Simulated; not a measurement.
Results of r²SCAN-D4 (plane waves, PAW) for chalcopyrite CuGaS₂.

The input as run:

Input:
```yaml
crystal:
  lattice:
    - [-2.6120134979, 2.6120134979, 5.1644157368]
    - [2.6120134979, -2.6120134979, 5.1644157368]
    - [2.6120134979, 2.6120134979, -5.1644157368]
  atoms:
    - { symbol: Ga, position: [0.5, 0.5, 0.0] }
    - { symbol: Ga, position: [0.25, 0.75, 0.5] }
    - { symbol: Cu, position: [0.0, 0.0, 0.0] }
    - { symbol: Cu, position: [0.75, 0.25, 0.5] }
    - { symbol: S, position: [0.875, 0.8754420871, 0.5004420871] }
    - { symbol: S, position: [0.1245579129, 0.625, -0.0004420871] }
    - { symbol: S, position: [0.375, 0.3745579129, 0.4995579129] }
    - { symbol: S, position: [0.6254420871, 0.125, 1.0004420871] }
basis:
  ecutwfc: 560
  ecutrho_ratio: 4
  xc_grid: 3
kpoints:
  mp_grid: { grid: [10, 10, 10] }
hamiltonian:
  xc: r2scan
  dispersion: d4
  pseudopotentials: { kind: paw }
scf:
  occupations: { method: fermi_dirac, width: 0.01 }
output:
  forces: true
  stress: true
  eigenvalues: true
relax:
  f_tol: 0.004
  escape_saddle: false
  max_steps: 80
  cell: { stress_tol: 0.02, fix: [volume] }
```

Excerpt of the program's output:

```
Relaxation: its limit of steps is 80 (relax.max_steps)
Crystal: 8 atoms, lattice volume = 140.939 Å³
Basis set: ecut = 560 eV, 4251 PW (Γ), exchange–correlation on 150×150×150 points (27 copies of the dense FFT grid, shifted against one another)
Bands: 53, of which v1, the nominal top of the filled ones, is band 44 counted from 1 (43 counted from 0)
Symmetry: 8 space group operations
Space group: I-42d (ITA 122), of the structure as read, at distance tolerance 5.2e-5 Å
k-points: 102 of 1000 (time reversal used)
Functional: x = r2scan, c = r2scan; τ floored in thin density (d = 2e-4 eV/Å³)
SCF iter   1: F=—  HF=-24473.066561 eV  |F-HF|=—  |Δ(HF+E_count)|=         —  Δρ=2.28e-2  dr2=4.57e-1  dr2_τ=3.42e-2
SCF iter   2: F=—  HF=-24473.124161 eV  |F-HF|=—  |Δ(HF+E_count)|=   5.76e-2  Δρ=1.63e-2  dr2=2.14e-1  dr2_τ=3.41e-3
  ...
SCF 1 converged in 9 iterations: F = -24473.055253 eV  dr2 = 1.22e-8
Crystal: 8 atoms, lattice volume = 140.939 Å³
Initial density: handed on by an earlier stage of this run
SCF 2 converged in 5 iterations: F = -24473.056464 eV  dr2 = 2.28e-7
Crystal: 8 atoms, lattice volume = 140.939 Å³
SCF 3 converged in 6 iterations: F = -24473.056782 eV  dr2 = 6.96e-9
Crystal: 8 atoms, lattice volume = 140.939 Å³
SCF iter   6: F=—  HF=-24473.056782 eV  |F-HF|=—  |Δ(HF+E_count)|=  6.18e-11  Δρ=1.23e-7  dr2=2.50e-11  dr2_τ=3.80e-13
SCF iter   7: F=-24473.056782 eV  HF=-24473.056782 eV  |F-HF|=3.64e-12  |Δ(HF+E_count)|=  2.18e-11  Δρ=3.12e-8  dr2=1.57e-12  dr2_τ=3.01e-14
SCF 4 converged in 7 iterations: F = -24473.056782 eV  dr2 = 1.57e-12
SCF converged after 7 iterations
Free energy (F): -24473.056782 eV
Internal energy: -24473.056782 eV  (E = F + TS)
E sigma→0 (E₀):  -24473.056782 eV
Fermi energy:    9.694067 eV
--- Forces (eV/Å), atoms counted from 1 ---
  atom   1  Ga     0.00000000     0.00000000     0.00000000
  atom   2  Ga     0.00000000    -0.00000000     0.00000000
  atom   3  Cu     0.00000000     0.00000000    -0.00000000
  atom   4  Cu     0.00000000    -0.00000000     0.00000000
  atom   5  S      0.00042039     0.00000000    -0.00000000
  atom   6  S      0.00000000    -0.00042039    -0.00000000
  atom   7  S     -0.00042039     0.00000000     0.00000000
  atom   8  S      0.00000000     0.00042039     0.00000000
--- Stress (GPa, compression-positive) ---
        3.996778      -0.000000      -0.000000
       -0.000000       3.996778      -0.000000
       -0.000000      -0.000000       4.014244
  P = ⅓ Tr σ = 4.0026 GPa (40.026 kbar)
```

The cell is one volume of an energy–volume scan, off the minimum.

The PAW data were made under PBE.

It cost around 10 core-minutes (rough) of CPU time.

The program is a first-principles code.
